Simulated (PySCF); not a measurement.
Isomers of C3H4O2, one conformer each. Computed, not measured: core-valence-separated Tamm–Dancoff BHandHLYP/aug-pcX-1 (pcseg-1 on H) in PySCF, non-relativistic, gas phase, PBE0-D3(BJ)/def2-SVP geometry. BHandHLYP without relativity tends to put these K edges a few eV too low, so spacings mean more than positions.

P. `C=C(O)C=O`
Q. `C=COC=O`

Main lines, eV (oscillator strength):
1. C K: 282.0 (0.054), 283.1 (0.072), 284.1 (0.047), 286.1 (0.010), 286.7 (0.029); O K: 528.4 (0.049), 532.3 (0.006), 533.7 (0.013), 535.0 (0.010), 535.2 (0.016)
2. C K: 282.7 (0.057), 284.2 (0.066), 284.9 (0.086), 285.9 (0.010), 286.3 (0.027); O K: 529.3 (0.047), 533.2 (0.021), 534.7 (0.009), 535.1 (0.006)
Listed: the first five lines at most of each edge with a tenth or more of its strongest line's intensity; roots within 0.03 eV on the same or equivalent atoms are summed. Only the lowest roots were sought, and the top ones are left out.

**Question.** Which spectrum belongs to which isomer?

**Answer.** 1 = P, 2 = Q.
- P: first C line listed at 282.0 eV, hole on the terminal =CH2 carbon (1s→π*); first O line listed at 528.4 eV, hole on the aldehyde oxygen (1s→π*).
- Q: first C line listed at 282.7 eV, hole on the terminal =CH2 carbon (1s→π*); first O line listed at 529.3 eV, hole on the ester carbonyl oxygen (1s→π*).

**Question.** What are the ground-state energies of the isomers at BHandHLYP/aug-pcX-1 (pcseg-1 on H), relative to the lowest?

**Answer.** P 3.9, Q 0.0 kJ/mol (electronic energies on these geometries, no dispersion or zero-point terms).

Time and hardware: of two timed runs behind this (inputs of 9 atoms), the shorter needed 8.1 s of wall time and the longer 9.4 s, on one thread of Arm Neoverse V1 (where recorded). Some hosts were shared, so the times are rough.
